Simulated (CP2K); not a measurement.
# A workflow on CF (SMILES [C]F), part 2 of 3

CP2K 2026.2. Earlier steps stand in the parts before.

### 4 Energy and forces at UHSE06/cc-pVDZ (run 5)

Input file qs.inp:

```
&GLOBAL
  PROJECT_NAME qs
  RUN_TYPE ENERGY_FORCE
  PRINT_LEVEL MEDIUM
&END

&FORCE_EVAL
  METHOD QS
  &DFT
    BASIS_SET_FILE_NAME ./cc_pvdz.basis
    POTENTIAL_FILE_NAME POTENTIAL
    MULTIPLICITY 2
    UKS T
    &QS
      METHOD GAPW
      EPS_DEFAULT 1.0E-10
    &END
    &MGRID
      CUTOFF 280
      REL_CUTOFF 50
      NGRIDS 4
    &END
    &POISSON
      PERIODIC NONE
      POISSON_SOLVER WAVELET
    &END
    &SCF
      SCF_GUESS ATOMIC
      EPS_SCF 1.0E-08
      MAX_SCF 30
      &OT
        MINIMIZER DIIS
        PRECONDITIONER FULL_ALL
      &END
      &OUTER_SCF
        EPS_SCF 1.0E-08
        MAX_SCF 8
      &END
    &END
    &XC
      &XC_FUNCTIONAL
        &HYB_GGA_XC_HSE06
        &END
      &END
      &HF
        FRACTION 0.25
        &SCREENING
          EPS_SCHWARZ 1.0E-09
        &END
        &INTERACTION_POTENTIAL
          POTENTIAL_TYPE SHORTRANGE
          OMEGA 0.11
        &END
        &MEMORY
          MAX_MEMORY 1750
        &END
      &END
    &END
    &PRINT
      &MOMENTS
        PERIODIC F
        REFERENCE COM
        MAX_MOMENT 1
      &END
      &MO_CUBES
        NLUMO 5
        NHOMO -1
        WRITE_CUBE F
      &END
      &HIRSHFELD OFF
      &END
    &END
  &END
  &SUBSYS
    &CELL
      ABC 8.3 8.3 8.3
      PERIODIC NONE
    &END
    &COORD
      C      4.150000     4.150000     3.515880
      F      4.150000     4.150000     4.784120
    &END
    &KIND C
      BASIS_SET cc-pVDZ
      POTENTIAL ALL
    &END
    &KIND F
      BASIS_SET cc-pVDZ
      POTENTIAL ALL
    &END
  &END
  &PRINT
    &FORCES ON
    &END
  &END
&END
```

On the command line:

```sh
$ OMP_NUM_THREADS=2 cp2k.psmp -i qs.inp -o qs.out
```

Log:

```text
CP2K| version string:                                       CP2K version 2026.2
 CP2K| Input file name                                                    qs.inp

 GLOBAL| Basis set file name                                     ./cc_pvdz.basis
 GLOBAL| Potential file name                                           POTENTIAL
 GLOBAL| Coordinate file name                                      __STD_INPUT__
 GLOBAL| Method name                                                        CP2K
 GLOBAL| Project name                                                         qs
 GLOBAL| Run type                                                   ENERGY_FORCE
 GLOBAL| FFT library                                                       FFTW3
 GLOBAL| Diagonalization library                                       ScaLAPACK
 GLOBAL| Global print level                                               MEDIUM
 GLOBAL| Total number of message passing processes                             1
 GLOBAL| Number of threads for this process                                    2
 GLOBAL| CPU model name                                                  UNKNOWN

 CELL| Volume [angstrom^3]:                                           571.787000
 CELL| Vector a [angstrom]:       8.300     0.000     0.000   |a| =     8.300000
 CELL| Vector b [angstrom]:       0.000     8.300     0.000   |b| =     8.300000
 CELL| Vector c [angstrom]:       0.000     0.000     8.300   |c| =     8.300000
 CELL| Angle (b,c), alpha [degree]:                                    90.000000
 CELL| Angle (a,c), beta  [degree]:                                    90.000000
 CELL| Angle (a,b), gamma [degree]:                                    90.000000
 CELL| Numerically orthorhombic:                                             YES
 CELL| Periodicity                                                          NONE

 GENERATE|  Preliminary Number of Bonds generated:                             0
 GENERATE|  Achieved consistency in connectivity generation.

 DFT| Spin unrestricted (spin-polarized) Kohn-Sham calculation               UKS
 DFT| Multiplicity                                                             2
 DFT| Number of spin states                                                    2
 DFT| Charge                                                                   0
 DFT| Self-interaction correction (SIC)                                       NO
 DFT| Cutoffs: density                                              1.000000E-10
 DFT|          gradient                                             1.000000E-10
 DFT|          tau                                                  1.000000E-10
 DFT|          cutoff_smoothing_range                               0.000000E+00
 DFT| XC density smoothing                                                  NONE
 DFT| XC derivatives                                                          PW

 FUNCTIONAL| HYB_GGA_XC_HSE06:
 FUNCTIONAL| {scale=1.000, spin-polarized}

 QS| Method:                                                                GAPW
 QS| Density plane wave grid type                        NON-SPHERICAL FULLSPACE
 QS| Number of grid levels:                                                    4
 QS| Density cutoff [a.u.]:                                                140.0
 QS| Multi grid cutoff [a.u.]: 1) grid level                               140.0
 QS|                           2) grid level                                46.7
 QS|                           3) grid level                                15.6
 QS|                           4) grid level                                 5.2
 QS| Grid level progression factor:                                          3.0
 QS| Relative density cutoff [a.u.]:                                        25.0
 QS| Interaction thresholds: eps_pgf_orb:                                1.0E-05
 QS|                         eps_filter_matrix:                          0.0E+00
 QS|                         eps_core_charge:                            1.0E-12
 QS|                         eps_rho_gspace:                             1.0E-10
 QS|                         eps_rho_rspace:                             1.0E-10
 QS|                         eps_gvg_rspace:                             1.0E-05
 QS|                         eps_ppl:                                    1.0E-02
 QS|                         eps_ppnl:                                   1.0E-07
 QS| GAPW|      One center basis from orbital basis primitives
 QS| GAPW|                   eps_fit:                                    1.0E-04
 QS| GAPW|                   eps_iso:                                    1.0E-12
 QS| GAPW|                   eps_svd:                                    1.0E-08
 QS| GAPW|                   eps_cpc:                                    1.0E-10
 QS| GAPW|   atom-r-grid: quadrature:                                     GC_LOG
 QS| GAPW|      atom-s-grid:  max l :                                          4
 QS| GAPW|      max_l_rho0 :                                                   2

 ATOMIC KIND INFORMATION

  1. Atomic kind: C                                     Number of atoms:       1

     Orbital Basis Set                                                   cc-pVDZ

       Number of orbital shell sets:                                           3
       Number of orbital shells:                                               6
       Number of primitive Cartesian functions:                               14
[... 173 lines left out ...]
  Step     Update method      Time    Convergence         Total energy    Change
[... 20 lines left out ...]
  Hartree energy:                                              20.71801808366400
[... 1 line left out ...]
  Hartree-Fock Exchange energy:                                -3.55183154126229
[... 6 lines left out ...]
  outer SCF iter =    1 RMS gradient =   0.25E-03 energy =       -137.6574430571
[... 31 lines left out ...]
  Core Hamiltonian energy:                                    -12.35632785698184
[... 1 line left out ...]
  Exchange-correlation energy:                                 -4.11957122807665
[... 5 lines left out ...]
  Total energy:                                              -137.65746953763801
[... 14 lines left out ...]
  Step     Update method      Time    Convergence         Total energy    Change
[... 19 lines left out ...]
  Hartree energy:                                              20.72218093738891
[... 1 line left out ...]
  Hartree-Fock Exchange energy:                                -3.55224725842181
[... 6 lines left out ...]
  outer SCF iter =    3 RMS gradient =   0.34E-05 energy =       -137.6759580620
[... 31 lines left out ...]
  Core Hamiltonian energy:                                    -29.03418251221259
[... 1 line left out ...]
  Exchange-correlation energy:                                 -4.30158057261178
[... 5 lines left out ...]
  Total energy:                                              -159.06271981172702
[... 14 lines left out ...]
  Step     Update method      Time    Convergence         Total energy    Change
[... 19 lines left out ...]
  Hartree energy:                                              25.64879422451352
[... 1 line left out ...]
  Hartree-Fock Exchange energy:                                -6.28071362875750
[... 6 lines left out ...]
  outer SCF iter =    5 RMS gradient =   0.65E-03 energy =       -158.2437799607
[... 31 lines left out ...]
  Core Hamiltonian energy:                                    -25.01801262263030
[... 1 line left out ...]
  Exchange-correlation energy:                                 -4.29594944499141
[... 5 lines left out ...]
  Total energy:                                              -153.28623561137627
[... 14 lines left out ...]
  Step     Update method      Time    Convergence         Total energy    Change
[... 7 lines left out ...]
  Leaving inner SCF loop after reaching    30 steps.

  Electronic density on regular grids:         -9.9593058979        5.0406941021
  Core density on regular grids:               15.0000000000        0.0000000000
  Hard and soft densities (Lebedev):          -15.3309597330      -11.9768254720
  Total Rho_soft + Rho1_hard - Rho1_soft      -13.3134401589
  Total charge density (r-space):               1.6865598411
  Total Rho_soft + Rho0_soft (g-space):         1.6865596143

  Overlap energy of the core charge distribution:               0.00000013074683
  Self energy of the core charge distribution:               -133.67613630384938
  Core Hamiltonian energy:                                     -6.86902153310905
  Hartree energy:                                              30.22439626396234
  Exchange-correlation energy:                                 -4.22454077585519
  Hartree-Fock Exchange energy:                                -3.85531890747884

  GAPW| Exc from hard and soft atomic rho1:                    -7.07433893244258
  GAPW| local Eh = 1 center integrals:                         -1.14140392979392

  Total energy:                                              -126.61636398781980

  outer SCF iter =    7 RMS gradient =   0.70E-02 energy =       -126.6163639878

  ----------------------------------- OT ---------------------------------------
  Minimizer      : DIIS                : direct inversion
                                         in the iterative subspace
                                         using   7 DIIS vectors
                                         safer DIIS on
  Preconditioner : FULL_ALL            : diagonalization, state selective
  Precond_solver : DEFAULT
  stepsize       :    0.15000000                  energy_gap     :    0.08000000
  eps_taylor     :   0.10000E-15                  max_taylor     :             4
  ----------------------------------- OT ---------------------------------------

  Step     Update method      Time    Convergence         Total energy    Change
  ------------------------------------------------------------------------------
     1 OT DIIS     0.15E+00    2.1     0.15268771      -126.4093780246  2.07E-01
     2 OT DIIS     0.15E+00    1.1     0.15353377      -105.0063221788  2.14E+01
     3 OT DIIS     0.15E+00    1.1     0.15281913       -95.5009792905  9.51E+00
[... 26 lines of this table left out ...]
    30 OT SD       0.15E+00    1.1     0.11236634       -57.6733676756 -7.95E-03

  Leaving inner SCF loop after reaching    30 steps.

  Electronic density on regular grids:         -9.4785479544        5.5214520456
  Core density on regular grids:               15.0000000000        0.0000000000
  Hard and soft densities (Lebedev):          -12.9561945335      -11.1071019140
  Total Rho_soft + Rho1_hard - Rho1_soft      -11.3276405739
  Total charge density (r-space):               3.6723594261
  Total Rho_soft + Rho0_soft (g-space):         3.6723592767

  Overlap energy of the core charge distribution:               0.00000013074683
  Self energy of the core charge distribution:               -133.67613630384938
  Core Hamiltonian energy:                                     34.38206759953287
  Hartree energy:                                              38.32909509953080
  Exchange-correlation energy:                                 -4.49184396844653
  Hartree-Fock Exchange energy:                                -1.53924815614697

  GAPW| Exc from hard and soft atomic rho1:                    -2.02106967462624
  GAPW| local Eh = 1 center integrals:                         11.34376759766059

  Total energy:                                               -57.67336767559802

  outer SCF iter =    8 RMS gradient =   0.11E+00 energy =        -57.6733676756

  ----------------------------------- OT ---------------------------------------
  Minimizer      : DIIS                : direct inversion
                                         in the iterative subspace
                                         using   7 DIIS vectors
                                         safer DIIS on
  Preconditioner : FULL_ALL            : diagonalization, state selective
  Precond_solver : DEFAULT
  stepsize       :    0.15000000                  energy_gap     :    0.08000000
  eps_taylor     :   0.10000E-15                  max_taylor     :             4
  ----------------------------------- OT ---------------------------------------

  Step     Update method      Time    Convergence         Total energy    Change
  ------------------------------------------------------------------------------
     1 OT DIIS     0.15E+00    2.3     0.07794032       -57.6989531656 -2.56E-02
     2 OT DIIS     0.15E+00    1.1     0.06942816       -57.7435704655 -4.46E-02
     3 OT DIIS     0.15E+00    1.1     0.05608123       -57.5275564956  2.16E-01
[... 26 lines of this table left out ...]
    30 OT SD       0.15E+00    1.3     0.03528380       -57.1337829710 -4.72E-02

  Leaving inner SCF loop after reaching    30 steps.

  Electronic density on regular grids:        -11.6753022922        3.3246977078
  Core density on regular grids:               15.0000000000        0.0000000000
  Hard and soft densities (Lebedev):          -16.0036357590      -13.3624795996
  Total Rho_soft + Rho1_hard - Rho1_soft      -14.3164584515
  Total charge density (r-space):               0.6835415485
  Total Rho_soft + Rho0_soft (g-space):         0.6835414212

  Overlap energy of the core charge distribution:               0.00000013074683
  Self energy of the core charge distribution:               -133.67613630384938
  Core Hamiltonian energy:                                     36.37637638140338
  Hartree energy:                                              34.41722086896353
  Exchange-correlation energy:                                 -4.82655149305181
  Hartree-Fock Exchange energy:                                -1.73056888401418

  GAPW| Exc from hard and soft atomic rho1:                    -2.31827791563526
  GAPW| local Eh = 1 center integrals:                         14.62415424442901

  Total energy:                                               -57.13378297100788

  outer SCF iter =    9 RMS gradient =   0.35E-01 energy =        -57.1337829710
  outer SCF loop FAILED to converge after    9 iterations or  270 steps

 *******************************************************************************
 *   ___                                                                       *
 *  /   \                                                                      *
 * [ABORT]                                                                     *
 *  \___/     SCF run NOT converged. To continue the calculation regardless,   *
 *    |             please set the keyword IGNORE_CONVERGENCE_FAILURE.         *
 *  O/|                                                                        *
 * /| |                                                                        *
 * / \                                                            qs_scf.F:702 *
 *******************************************************************************

 ===== Routine Calling Stack =====

            4 scf_env_do_scf
            3 qs_energies
            2 qs_forces
            1 CP2K

Program received signal SIGABRT: Process abort signal.
```

It took 5.4 min on 2 threads of Arm Neoverse V1, shared host; peak memory 0.64 GiB.

The iterations ended before the threshold was met.

(Continued in part 3 of 3.)
